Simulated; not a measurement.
# One shape, several levels: doublet [B2]+

Wanted: a comparison of 6 runs (UB3LYP/6-31G, UBLYP/3-21G, UCAM-B3LYP/3-21G, UCCSDT/6-31G, UCCSD/6-31G, UCCSD(T)/6-31G) of doublet [B2]+. 

The results are computed with an electronic-structure code.

45 further runs of the same task are left out: 2 that didn't finish, 43 set aside as unsound or not needed.

### Step 1. The structure to begin with

[B2]+ has 2 atoms, charge +1, and is taken as a doublet. As SMILES of the parent species, `B#B`. The coordinates come from a GFN2-xTB relaxation. That shape belongs to the parent species and isn't relaxed for this state.

Bond lengths: B1–B2 1.405 Å.

### Step 2. The energy at UB3LYP/6-31G (run 1)

The input, input.yaml:

```yaml
crystal:
  periodic: [false, false, false]
  atoms:
    - {symbol: B, position_ang: [0.000000, 0.000000, 0.000000]}
    - {symbol: B, position_ang: [0.000000, 0.000000, 1.405120]}
basis:
  gaussian:
    orbitals: 6-31G
accuracy: high
hamiltonian:
  xc: {name: B3LYP}
magnetization:
  spin_polarized: true
  initial_magnetization: 1
total_charge: 1
```

Started as:

```console
dft run input.yaml --threads 1 --pin off --max-ram 2610MiB --events-out events.jsonl --progress --plain --runs-dir runs
```

The program printed:

```text
Warning: RAYON_NUM_THREADS=1 ignored (pool sized by the plan → 1); use --threads N
Functional definition: B3LYP
  name "B3LYP"
  parameter a0 = 0.2
  parameter ax = 0.72
  parameter ac = 0.81
  exchange = (1 - a0 - ax)*slater_x + ax*b88_x + a0*exact_x
  correlation = (1 - ac)*vwn_rpa_c + ac*lyp_c
403 factors; integrals over basis functions are off by at most 2.8e-9 eV
mean field evaluation 1: about -1331.9017 eV, gradient 8.5e0 eV
mean field evaluation 2: about -1332.4679 eV, gradient 3.1e0 eV
mean field evaluation 4: about -1332.5575 eV, gradient 1.6e-1 eV
mean field evaluation 8: about -1332.5522 eV, gradient 3.9e-3 eV
mean field evaluation 16: about -1333.3425 eV, gradient 9.8e-2 eV
mean field evaluation 32: about -1333.8224 eV, gradient 5.3e-4 eV
mean field evaluation 64: about -1333.0891 eV, gradient 2.9e-3 eV
mean field evaluation 96: about -1332.9128 eV, gradient 3.9e0 eV
mean field evaluation 128: about -1333.1445 eV, gradient 2.4e-1 eV
mean field evaluation 160: about -1333.8068 eV, gradient 1.8e-1 eV
mean field -1333.82238289 eV, -49.0170684740 hartree, gradient 6.2e-8 eV, S^2 1.599772; 16 other end points of the search recorded, 0 dependent functions left out
reference -1333.82240980 eV, -49.0170694627 hartree; 5, 4 occupied and 13, 14 virtual orbitals, 403 factors
Total energy: -1333.82240980 eV, -49.0170694627 hartree
```

Run time: 17 s. Hardware: 1 thread of Arm Neoverse N1, shared host; peak memory 0.091 GiB.

### Step 3. The energy at UBLYP/3-21G (run 2)

The input, molecule.yaml:

```yaml
crystal:
  periodic: [false, false, false]
  atoms:
    - symbol: B
      position_ang: [0.000000, 0.000000, 0.000000]
    - symbol: B
      position_ang: [0.000000, 0.000000, 1.405120]
basis:
  gaussian: {orbitals: 3-21G.json}
total_charge: 1
magnetization: {spin_polarized: true, initial_magnetization: 1}
hamiltonian: {xc: {name: BLYP}}
accuracy: high
```

The basis set 3-21G is read from a file made from the Basis Set Exchange's data (not shown).

Started as:

```console
dft run molecule.yaml --threads 1 --pin off --max-ram 2610MiB --events-out events.jsonl --progress --plain --runs-dir runs
```

The program printed, shortened:

```text
Warning: RAYON_NUM_THREADS=1 ignored (pool sized by the plan → 1); use --threads N
Functional definition: BLYP
  name "BLYP"
[...]
383 factors; integrals over basis functions are off by at most 3.4e-9 eV
[...]
mean field -1325.72106974 eV, -48.7193507070 hartree, gradient 8.2e-9 eV, S^2 1.619258; 25 other end points of the search recorded, 0 dependent functions left out
reference -1325.72110557 eV, -48.7193520237 hartree; 5, 4 occupied and 13, 14 virtual orbitals, 383 factors
Total energy: -1325.72110557 eV, -48.7193520237 hartree
```

It took 10 s on 1 thread of Arm Neoverse N1, shared host; peak memory 0.091 GiB.

Run 3 isn't shown in full; the table further down has it.

### Step 4. A single-point energy at UCCSDT/6-31G (run 4)

Edit input.yaml of step 2 so:

```diff
@@ -8,5 +8,3 @@
     orbitals: 6-31G
-accuracy: high
-hamiltonian:
-  xc: {name: B3LYP}
+total_charge: 1
 magnetization:
@@ -14,2 +12,7 @@
   initial_magnetization: 1
-total_charge: 1
+correlation:
+  method: ccsdt
+  frozen_orbitals: {B: 1}
+accuracy: high
+scf:
+  omitted_lower_state_checks: [cluster_reference, increment]
```

Started as:

```console
dft run input.yaml --threads 1 --pin off --max-ram 2610MiB --events-out events.jsonl --progress --plain --runs-dir runs
```

The program printed:

```text
Warning: RAYON_NUM_THREADS=1 ignored (pool sized by the plan → 1); use --threads N
[... 19 lines left out ...]
2 core orbitals not correlated: weight in the atoms' cores, before any rotation towards them, 1.000 or more for the frozen orbitals, at most 0.000 for the correlated occupied ones
[... 55 lines left out ...]
Total energy: -1328.90628289 eV, -48.8364051314 hartree
Checks for a lower state left out: cluster_reference, increment
```

Run time: 1.9 s. Hardware: 1 thread of Arm Neoverse N1, shared host.

Run 5 isn't shown in full; the table further down has it.

### Step 5. A single-point energy at UCCSD(T)/6-31G (run 6)

The input, input.yaml:

```yaml
crystal:
  periodic: [false, false, false]
  atoms:
    - {symbol: B, position_ang: [0.000000, 0.000000, 0.000000]}
    - {symbol: B, position_ang: [0.000000, 0.000000, 1.405120]}
basis:
  gaussian:
    orbitals: 6-31G
magnetization:
  spin_polarized: true
  initial_magnetization: 1
scf:
  omitted_lower_state_checks: [cluster_reference, increment]
accuracy: high
total_charge: 1
correlation:
  method: ccsd_t
  frozen_orbitals: {B: 1}
```

Started as:

```console
dft run input.yaml --threads 1 --pin off --max-ram 2610MiB --events-out events.jsonl --progress --plain --runs-dir runs
```

The program printed:

```text
Warning: RAYON_NUM_THREADS=1 ignored (pool sized by the plan → 1); use --threads N
[... 19 lines left out ...]
2 core orbitals not correlated: weight in the atoms' cores, before any rotation towards them, 1.000 or more for the frozen orbitals, at most 0.000 for the correlated occupied ones
[... 39 lines left out ...]
Total energy: -1328.82208686 eV, -48.8333109840 hartree
Checks for a lower state left out: cluster_reference, increment
```

Run time: 0.82 s. Hardware: 1 thread of Arm Neoverse N1, shared host.

### Step 6. Overview of the runs

```
run             level  frozen core orbitals  energy (Eh)   ⟨S²⟩  wall time
  1      UB3LYP/6-31G                     –   -49.017069  1.600       17 s
  2       UBLYP/3-21G                     –   -48.719352  1.619       10 s
  3  UCAM-B3LYP/3-21G                     –   -48.690070  1.632      8.1 s
  4      UCCSDT/6-31G                     2   -48.836405  1.711      1.9 s
  5       UCCSD/6-31G                     2   -48.830530  1.711      0.8 s
  6    UCCSD(T)/6-31G                     2   -48.833311  1.711     0.82 s
```

### Step 7. What came out

| quantity | value |
| --- | --- |
| run 6: total energy | -48.83331 Eh |
| run 6: correlation energy (2 core orbitals frozen) | -61.2 mEh |
| run 6: (T) correction | -2.78 mEh |
| run 6: ⟨S²⟩ of the reference determinant | 1.711 |
| run 6: T1 diagnostic | 0.043 |

What this shows: Totals of different functionals can't be ranked against each other. Spin contamination of the reference: run 4 ⟨S²⟩ = 1.71, run 5 ⟨S²⟩ = 1.71, run 6 ⟨S²⟩ = 1.71, run 3 ⟨S²⟩ = 1.63, run 2 ⟨S²⟩ = 1.62, run 1 ⟨S²⟩ = 1.60. Where it is this large, the reference is a mixture of spin states, and values that rest on it are in doubt. All runs together took 39 s, the longest 17 s.
